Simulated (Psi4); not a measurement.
# BHLYP/def2-TZVP run of CH3LiO (SMILES [Li][O]C)

Aim: the vertical ionisation energy of CH3LiO at BHLYP/def2-TZVP, from 2 runs. 

Program for the calculation: Psi4 1.11.

4 further runs of the same task are left out: 2 that didn't finish, 2 set aside as unsound or not needed.

## Step 1: The system as given

CH3LiO: 6 atoms, total charge 0, spin state singlet. As SMILES, `[Li][O]C`. The coordinates come from a PBE0-D4/def2-TZVP relaxation.

Bond lengths: Li1–O2 1.576 Å, O2–C3 1.366 Å, C3–H4 1.105 Å, C3–H5 1.105 Å, C3–H6 1.105 Å. Angles: Li1–O2–C3 180.0°, O2–C3–H4 112.7°, O2–C3–H5 112.7°, O2–C3–H6 112.7°, H4–C3–H5 106.1°, H4–C3–H6 106.1°, H5–C3–H6 106.1°.

## Step 2: Energy and gradient at BHLYP/def2-TZVP

Input file ch3lio.dat:

```
memory 1600 mb

molecule mol {
  Li    -1.839400    -1.015400    -1.240600
  O     -0.645300    -0.365700    -0.443200
  C      0.389500     0.197500     0.247700
  H      1.028500    -0.554300     0.746000
  H      1.061700     0.790000    -0.399500
  H      0.047100     0.884000     1.043500
  units angstrom
  symmetry c1
}

set basis def2-TZVP
set reference rks
set puream true
set e_convergence 1e-09
set d_convergence 1e-08
set scf_type pk
set dft_radial_points 99
set dft_spherical_points 590

e, wfn = gradient('bhhlyp', return_wfn=True)
print_variables()
```

On the command line:

```bash
psi4 -i ch3lio.dat -o ch3lio.out -n 1
```

ch3lio.out:

```text
[...]
  Running in c1 symmetry.
[...]
  Nuclear repulsion =   46.923074339974683
[...]
  Multiplicity = 1
[...]
  Nalpha       = 10
  Nbeta        = 10
[...]
    Number of basis functions: 94
[...]
   @RKS iter   1:  -122.38225723038445   -4.57439e-01   8.45097e-03 ADIIS/DIIS
[...]
   @RKS iter  11:  -122.65535243298410   -2.25100e-11   7.51841e-09 DIIS
[...]
    Orbital Energies [Eh]
    ---------------------
    Doubly Occupied:
       1A    -19.562955     2A    -10.563288     3A     -2.156107
       4A     -1.027640     5A     -0.691808     6A     -0.446331
       7A     -0.446320     8A     -0.437603     9A     -0.260084
      10A     -0.260080
[...]
  @RKS Final Energy:  -122.65535243298410
   => Energetics <=
    Nuclear Repulsion Energy =             46.9230743399746828
    One-Electron Energy =                -261.0723001581506537
    Two-Electron Energy =                 100.3623532361912964
    DFT Exchange-Correlation Energy =      -8.8684798509994174
    Empirical Dispersion Energy =           0.0000000000000000
    VV10 Nonlocal Energy =                  0.0000000000000000
    Total Energy =                       -122.6553524329841025
[...]
 Multipole Moments:
 ------------------------------------------------------------------------------------
     Multipole            Electronic (a.u.)      Nuclear  (a.u.)        Total (a.u.)
 ------------------------------------------------------------------------------------
 L = 1.  Multiply by 2.5417464519 to convert [e a0] to [Debye]
 Dipole X            :         -6.1171129            4.5671019           -1.5500110
 Dipole Y            :         -3.3286783            2.4853585           -0.8433198
 Dipole Z            :         -4.0846368            3.0495374           -1.0350994
 Magnitude           :                                                    2.0457647
[...]
  -Total Gradient:
     Atom            X                  Y                   Z
    ------   -----------------  -----------------  -----------------
       1       -0.002466912037    -0.001341334647    -0.001648002056
       2       -0.001484124711    -0.000813119366    -0.000988353686
       3       -0.002479949617    -0.001335691921    -0.001671506481
       4        0.003805930836    -0.003714159760     0.002921172491
       5        0.003977745432     0.003352539397    -0.003102712878
       6       -0.001355315312     0.003850371909     0.004487600154
[...]
```

It took 34 s on 1 thread of Intel Xeon Platinum 8259CL at 2.50GHz (Skylake/Cascade Lake), shared host; peak memory 0.76 GiB.

## Step 3: The doublet cation

Input file ch3lio.xyz:

```xyz
6
CH3LiO
Li    -1.839400    -1.015400    -1.240600
O     -0.645300    -0.365700    -0.443200
C      0.389500     0.197500     0.247700
H      1.028500    -0.554300     0.746000
H      1.061700     0.790000    -0.399500
H      0.047100     0.884000     1.043500
```

Input file run.py:

```python
import psi4

psi4.set_memory('1600 MB')
psi4.set_num_threads(1)
psi4.set_output_file('run.log', False)

with open('ch3lio.xyz') as f:
    atoms = ''.join(f.readlines()[2:])
geom = psi4.geometry('1 2\n' + atoms + 'symmetry c1\nno_reorient\nno_com')

psi4.set_options({
    'basis': 'def2-TZVP',
    'reference': 'uks',
    'puream': True,
    'e_convergence': 1e-09,
    'd_convergence': 1e-08,
    'scf_type': 'pk',
    'dft_radial_points': 99,
    'dft_spherical_points': 590,
    'maxiter': 200,
})

e_tot, wfn = psi4.gradient('BHHLYP', return_wfn=True)
psi4.oeprop(wfn, 'MULLIKEN_CHARGES', 'QUADRUPOLE', 'LOWDIN_CHARGES')
print('gradient / Eh bohr^-1')
print(e_tot.np.round(6))
print(f'energy = {wfn.energy():.10f} Eh')
```

On the command line:

```bash
python run.py
```

run.log, cut to the lines that bear on the results:

```text
[...]
  Running in c1 symmetry.
[...]
  Nuclear repulsion =   46.923074339974683
[...]
  Multiplicity = 2
[...]
  Nalpha       = 10
  Nbeta        = 9
[...]
    Number of basis functions: 94
[...]
   @UKS iter   1:  -122.26171650025663   -3.36898e-01   4.81896e-03 DIIS/ADIIS
[...]
   @UKS iter  62:  -122.36315368077587   -1.07576e-11   1.90628e-10 DIIS
[...]
   @S^2 Observed:                7.568338512E-01
[...]
  @UKS Final Energy:  -122.36315368077587
   => Energetics <=
    Nuclear Repulsion Energy =             46.9230743399746828
    One-Electron Energy =                -254.7228158607813668
    Two-Electron Energy =                  94.1382356027020109
    DFT Exchange-Correlation Energy =      -8.7016477626711790
    Empirical Dispersion Energy =           0.0000000000000000
    VV10 Nonlocal Energy =                  0.0000000000000000
    Total Energy =                       -122.3631536807758664
[...]
  -Total Gradient:
     Atom            X                  Y                   Z
    ------   -----------------  -----------------  -----------------
       1        0.036916620757     0.020082887336     0.024683349798
       2       -0.042768670513    -0.022145158825    -0.036559282775
       3       -0.027954562647    -0.019626785593     0.012727541219
       4        0.014371851703     0.001822717311    -0.000074301351
       5        0.011939222490     0.008090055556    -0.002987367046
       6        0.007492891012     0.011774848674     0.002208232638
[...]
 Multipole Moments:
 ------------------------------------------------------------------------------------
     Multipole            Electronic (a.u.)      Nuclear  (a.u.)        Total (a.u.)
 ------------------------------------------------------------------------------------
 L = 1.  Multiply by 2.5417464519 to convert [e a0] to [Debye]
[...]
  Mulliken Charges: (a.u.)
   Center  Symbol    Alpha    Beta     Spin     Total
       1    LI     1.04425  1.04590 -0.00165  0.90985
       2     O     4.61192  3.73429  0.87763 -0.34621
       3     C     3.05874  3.10922 -0.05048 -0.16796
       4     H     0.43624  0.35115  0.08509  0.21262
       5     H     0.41088  0.41261 -0.00173  0.17651
       6     H     0.43797  0.34683  0.09114  0.21520
   Total alpha = 10.00000, Total beta =  9.00000, Total charge =  1.00000
  Lowdin Charges: (a.u.)
   Center  Symbol    Alpha    Beta     Spin     Total
[...]
```

On the terminal:

```text
gradient / Eh bohr^-1
[[ 3.6917e-02  2.0083e-02  2.4683e-02]
 [-4.2769e-02 -2.2145e-02 -3.6559e-02]
 [-2.7955e-02 -1.9627e-02  1.2728e-02]
 [ 1.4372e-02  1.8230e-03 -7.4000e-05]
 [ 1.1939e-02  8.0900e-03 -2.9870e-03]
 [ 7.4930e-03  1.1775e-02  2.2080e-03]]
energy = -122.3631536808 Eh
```

Wall time 2.5 min (1 thread of Intel Xeon Platinum 8259CL at 2.50GHz (Skylake/Cascade Lake), shared host); peak memory 0.76 GiB.

## Step 4: Outcome

Level: BHLYP/def2-TZVP.

| quantity | value |
| --- | --- |
| singlet CH3LiO: total energy | -122.65535 Eh |
| singlet CH3LiO: dipole moment | 5.20 D |
| singlet CH3LiO: HOMO energy | -7.08 eV |
| singlet CH3LiO: LUMO energy | -0.73 eV |
| singlet CH3LiO: HOMO–LUMO gap | 6.35 eV |
| singlet CH3LiO: largest force on an atom | 0.312 eV/Å |
| doublet cation: total energy | -122.36315 Eh |
| doublet cation: HOMO energy (highest over α and β) | -15.84 eV |
| doublet cation: LUMO energy (lowest over α and β) | -9.03 eV |
| doublet cation: ⟨S²⟩ | 0.757 |
| doublet cation: largest force on an atom | 3.109 eV/Å |
| vertical ionisation energy (to the doublet cation) | 7.951 eV |

What this shows: The vertical ionisation energy comes to 7.95 eV (183 kcal/mol). The largest force (singlet CH3LiO) is 0.31 eV/Å: the shape isn't a stationary point for this species at this level. −ε(HOMO) before ionisation, 7.08 eV, is 0.87 eV below this ionisation energy. Mulliken charges (doublet cation) run from -0.35 on O2 to +0.91 on Li1; they depend strongly on the basis.
